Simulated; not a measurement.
Two isomers of C3H6O3: A = `COC(O)C=O`, B = `CC(O)(O)C=O`.

Isolated molecules relaxed with PBE0-D4/def2-TZVP; ΔE leaves out vibrations. CCSD(T)/CBS adds triple-zeta CCSD(T) − MP2 to the extrapolated MP2 energy (def2 sets, frozen cores). Functionals use def2-TZVPP. B3LYP here is the variant with VWN-RPA as its local correlation; programs differ in this. Each species was taken in one conformer, which may not be the lowest.

A:

```xyz
12

C     1.4788   -0.9674    0.4759
O     0.1012   -0.8377    0.1971
C    -0.2417    0.4157   -0.3096
O    -0.0713    1.4547    0.5798
C    -1.7056    0.2689   -0.6992
O    -2.5535    0.9630   -0.2139
H     1.6365   -1.9841    0.8329
H     1.7945   -0.2569    1.2442
H     2.0769   -0.8063   -0.4303
H     0.3661    0.6318   -1.2052
H    -0.9441    1.6512    0.9519
H    -1.9377   -0.5329   -1.4234
```

B:

```xyz
12

C     0.8637   -0.3059    1.0593
C    -0.0214    0.2823   -0.0118
O     0.7857    1.1215   -0.8133
O    -1.0893    0.9758    0.5308
C    -0.5595   -0.7928   -0.9553
O    -1.7337   -0.9128   -1.1799
H     1.2218    0.5057    1.6939
H     1.7234   -0.8099    0.6149
H     0.2998   -1.0127    1.6697
H     0.1935    1.7401   -1.2546
H    -1.8879    0.6242    0.1042
H     0.2038   -1.4154   -1.4580
```

Q: Which is lower in electronic energy at CCSD(T)/CBS, and by how much? (Best estimate.)

A: Computed: B, by 16.0 kcal/mol.

Q: Give E(B) − E(A) in kcal/mol with MP2/def2-TZVPP, PBE0-D4, PBE-D4, CCSD(T)/def2-TZVPP, HF/def2-TZVPP, B2PLYP, B3LYP. (Best estimate.)

A: The calculation gave: MP2/def2-TZVPP -16.6, PBE0-D4 -15.6, PBE-D4 -15.6, CCSD(T)/def2-TZVPP -15.4, HF/def2-TZVPP -12.1, B2PLYP -14.5, B3LYP -13.5. None reverses the order clearly.

Largest T1 diagnostic: 0.014.

In def2-TZVPP, CCSD(T) changes the Hartree–Fock value by −3.3 kcal/mol (the triples alone add −0.4 kcal/mol) and MP2 changes it by −4.5 kcal/mol.

Wall times of runs on species here (12 atoms): PBE-D4/def2-TZVPP single point (2 runs), 2.7 to 3 s each; PBE0-D4/def2-TZVPP single point (2 runs), 3 to 3.2 s each; PBE0-D4/def2-TZVP relaxation (2 runs), 37 to 41 s each; PBE0-D4/def2-TZVP vibrational analysis, 2.9 min; CCSD(T)/def2-TZVPP single point (2 runs), 5.2 to 5.5 min each. They ran on 4 threads of Arm Neoverse V2. The hosts were shared with other jobs. The program was a development build.
